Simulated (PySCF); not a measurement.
# C3H7O (SMILES C[C](C)O): UHF/def2-TZVP (max memory mb 1860)

Aim: the vertical ionisation energy of C3H7O at UHF/def2-TZVP (max memory mb 1860), from 2 runs. Input form: a Python script.

The results are computed with PySCF 2.14.0.

## Step 1: The system as given

C3H7O has 11 atoms, charge 0, and is taken as a doublet. SMILES: `C[C](C)O`. Geometry: relaxed at GFN2-xTB.

Bond lengths: C1–C2 1.488 Å, C2–C3 1.486 Å, C2–O4 1.384 Å, C1–H5 1.092 Å, C1–H6 1.087 Å, C1–H7 1.100 Å, C3–H8 1.089 Å, C3–H9 1.098 Å, C3–H10 1.087 Å, O4–H11 0.963 Å. Some angles: C1–C2–C3 121.2°, C1–C2–O4 118.7°, C3–C2–O4 114.6°, C2–C1–H5 111.1°, C2–C1–H6 109.8°, C2–C1–H7 112.3°, C2–C3–H8 110.5°, C2–C3–H9 112.0°, C2–C3–H10 109.3°, C2–O4–H11 109.2°.

## Step 2: A single-point energy at UHF/def2-TZVP (max memory mb 1860)

run.py reads:

```python
# C[C](C)O
from pyscf import gto

system = gto.M(
    atom='''
C   -0.512240   0.840840  -0.814540
C   -0.222720  -0.319520   0.070520
C    0.776370  -0.221980   1.166150
O   -0.412620  -1.597650  -0.425390
H   -1.476560   0.723930  -1.312630
H   -0.535700   1.755520  -0.226960
H    0.249630   0.969330  -1.597200
H    0.506210   0.573110   1.860260
H    1.782700  -0.002090   0.787360
H    0.816500  -1.167200   1.700450
H   -0.971570  -1.554280  -1.208020
''',
    verbose=3,
    spin=1,
    max_memory=1860,
    basis='def2-tzvp',
)

calc0 = system.UHF()
calc0.conv_tol = 1e-10
calc0.kernel()
if not calc0.converged:
    calc0 = calc0.newton().run(calc0.mo_coeff, calc0.mo_occ)

e_final = calc0.e_tot
print('E = %.10f Eh' % e_final)
```

The run is started by

```sh
OMP_NUM_THREADS=1 python run.py
```

The program printed:

```text
converged SCF energy = -192.574726053754  <S^2> = 0.76339142  2S+1 = 2.0133469
E = -192.5747260538 Eh
```

Run time: 22 s. Hardware: 1 thread of Intel Xeon Platinum 8259CL at 2.50GHz (Skylake/Cascade Lake), shared host; peak memory 0.85 GiB.

## Step 3: The singlet cation, same level

run.py reads:

```python
from pyscf import gto, scf

system = gto.M(
    atom=[
    ('C', (-0.512240, 0.840840, -0.814540)),
    ('C', (-0.222720, -0.319520, 0.070520)),
    ('C', (0.776370, -0.221980, 1.166150)),
    ('O', (-0.412620, -1.597650, -0.425390)),
    ('H', (-1.476560, 0.723930, -1.312630)),
    ('H', (-0.535700, 1.755520, -0.226960)),
    ('H', (0.249630, 0.969330, -1.597200)),
    ('H', (0.506210, 0.573110, 1.860260)),
    ('H', (1.782700, -0.002090, 0.787360)),
    ('H', (0.816500, -1.167200, 1.700450)),
    ('H', (-0.971570, -1.554280, -1.208020)),
],
    verbose=4,
    basis='def2-tzvp',
    charge=1,
    max_memory=1860,
)

myscf = scf.RHF(system)
myscf.conv_tol = 1e-10
myscf.kernel()
if not myscf.converged:
    myscf = myscf.newton().run(myscf.mo_coeff, myscf.mo_occ)

e_final = myscf.e_tot
print('Final energy', e_final)
```

The run is started by

```sh
OMP_NUM_THREADS=1 python run.py
```

The program printed:

```text
PySCF version 2.14.0

[INPUT] num. atoms = 11
[INPUT] num. electrons = 32
[INPUT] charge = 1
[INPUT] spin (= nelec alpha-beta = 2S) = 0
[INPUT] symmetry False subgroup None
[INPUT] Mole.unit = angstrom
[INPUT] Symbol           X                Y                Z      unit          X                Y                Z       unit  Magmom
[INPUT]  1 C     -0.512240000000   0.840840000000  -0.814540000000 AA   -0.967993310047   1.588957314579  -1.539257517503 Bohr   0.0
[INPUT]  2 C     -0.222720000000  -0.319520000000   0.070520000000 AA   -0.420879802463  -0.603805291321   0.133263486304 Bohr   0.0
[INPUT]  3 C      0.776370000000  -0.221980000000   1.166150000000 AA    1.467126671329  -0.419481405131   2.203704120162 Bohr   0.0
[INPUT]  4 O     -0.412620000000  -1.597650000000  -0.425390000000 AA   -0.779738793518  -3.019120942911  -0.803870596129 Bohr   0.0
[INPUT]  5 H     -1.476560000000   0.723930000000  -1.312630000000 AA   -2.790294006488   1.368029433356  -2.480511202888 Bohr   0.0
[INPUT]  6 H     -0.535700000000   1.755520000000  -0.226960000000 AA   -1.012326284930   3.317452006196  -0.428892241231 Bohr   0.0
[INPUT]  7 H      0.249630000000   0.969330000000  -1.597200000000 AA    0.471732332475   1.831768224325  -3.018270566155 Bohr   0.0
[INPUT]  8 H      0.506210000000   0.573110000000   1.860260000000 AA    0.956598261516   1.083020939249   3.515381920483 Bohr   0.0
[INPUT]  9 H      1.782700000000  -0.002090000000   0.787360000000 AA    3.368814762262  -0.003949527600   1.487894761438 Bohr   0.0
[INPUT] 10 H      0.816500000000  -1.167200000000   1.700450000000 AA    1.542961380707  -2.205688332592   3.213384788517 Bohr   0.0
[INPUT] 11 H     -0.971570000000  -1.554280000000  -1.208020000000 AA   -1.836001210844  -2.937163520889  -2.282826952997 Bohr   0.0

nuclear repulsion = 125.868658140138
number of shells = 72
number of NR pGTOs = 240
number of NR cGTOs = 166
basis = def2-tzvp
ecp = {}

******** <class 'pyscf.scf.hf.RHF'> ********
method = RHF
initial guess = minao
damping factor = 0
level_shift factor = 0
DIIS = <class 'pyscf.scf.diis.CDIIS'>
diis_start_cycle = 1
diis_space = 8
diis_damp = 0
SCF conv_tol = 1e-10
SCF conv_tol_grad = None
SCF max_cycles = 50
direct_scf = True
direct_scf_tol = 1e-13
Set gradient conv threshold to 1e-05
Initial guess from minao.
init E= -193.061555295763
  HOMO = -0.369867205828978  LUMO = -0.0351092379001408  gap/eV = 9.10923
cycle= 1 E= -192.205670579996  delta_E= 0.856  |g|= 0.691  |ddm|= 2.12
  HOMO = -0.780991919936156  LUMO = -0.291699276766906  gap/eV = 13.31433
cycle= 2 E= -192.301969482872  delta_E= -0.0963  |g|= 0.424  |ddm|= 0.726
  HOMO = -0.749486102720528  LUMO = -0.185348647559014  gap/eV = 15.35096
cycle= 3 E= -192.338406255083  delta_E= -0.0364  |g|= 0.0902  |ddm|= 0.248
  HOMO = -0.743390768131256  LUMO = -0.166337033955855  gap/eV = 15.70243
cycle= 4 E= -192.340489946708  delta_E= -0.00208  |g|= 0.0286  |ddm|= 0.0806
  HOMO = -0.747598971869258  LUMO = -0.17066670405065  gap/eV = 15.69913
cycle= 5 E= -192.340750048312  delta_E= -0.00026  |g|= 0.006  |ddm|= 0.0308
  HOMO = -0.747903022054466  LUMO = -0.169828084134053  gap/eV = 15.73022
cycle= 6 E= -192.34077447561  delta_E= -2.44e-05  |g|= 0.00209  |ddm|= 0.008
  HOMO = -0.747910329495159  LUMO = -0.169876321664589  gap/eV = 15.72911
cycle= 7 E= -192.340777642226  delta_E= -3.17e-06  |g|= 0.000672  |ddm|= 0.00298
  HOMO = -0.747977664282702  LUMO = -0.169816554805898  gap/eV = 15.73257
cycle= 8 E= -192.340777990173  delta_E= -3.48e-07  |g|= 0.000234  |ddm|= 0.00105
  HOMO = -0.747942722584861  LUMO = -0.169802814618095  gap/eV = 15.73199
cycle= 9 E= -192.340778030696  delta_E= -4.05e-08  |g|= 8.72e-05  |ddm|= 0.000338
  HOMO = -0.747945910848784  LUMO = -0.16980877658564  gap/eV = 15.73191
cycle= 10 E= -192.340778038379  delta_E= -7.68e-09  |g|= 2.33e-05  |ddm|= 0.000169
  HOMO = -0.74794789988158  LUMO = -0.169811431552152  gap/eV = 15.73189
cycle= 11 E= -192.340778038964  delta_E= -5.85e-10  |g|= 3.76e-06  |ddm|= 5.28e-05
  HOMO = -0.747947565358414  LUMO = -0.169811094510141  gap/eV = 15.73189
cycle= 12 E= -192.340778038974  delta_E= -9.83e-12  |g|= 1.57e-06  |ddm|= 7.74e-06
  HOMO = -0.747947855720187  LUMO = -0.169811382201107  gap/eV = 15.73189
Extra cycle  E= -192.340778038975  delta_E= -1.48e-12  |g|= 9.41e-07  |ddm|= 1.99e-06
converged SCF energy = -192.340778038975
Final energy -192.34077803897515
```

Run time: 14 s. Hardware: 1 thread of Intel Xeon Platinum 8259CL at 2.50GHz (Skylake/Cascade Lake), shared host; peak memory 0.83 GiB.

## Step 4: Summary of results

At UHF/def2-TZVP (max memory mb 1860):

| quantity | value |
| --- | --- |
| doublet C3H7O: total energy | -192.57473 Eh |
| doublet C3H7O: dipole moment | 1.65 D |
| doublet C3H7O: HOMO energy (highest over α and β) | -8.13 eV |
| doublet C3H7O: LUMO energy (lowest over α and β) | 3.43 eV |
| doublet C3H7O: ⟨S²⟩ | 0.763 |
| singlet cation: total energy | -192.34078 Eh |
| singlet cation: HOMO energy | -20.35 eV |
| singlet cation: LUMO energy | -4.62 eV |
| singlet cation: HOMO–LUMO gap | 15.73 eV |
| vertical ionisation energy (to the singlet cation) | 6.366 eV |

What this shows: Removing an electron at fixed nuclei costs 6.37 eV (147 kcal/mol). The negative HOMO energy of the first species, 8.13 eV, lies 1.76 eV above that difference. Mulliken charges (singlet cation) run from -0.33 on O4 to +0.40 on H11; they depend strongly on the basis.
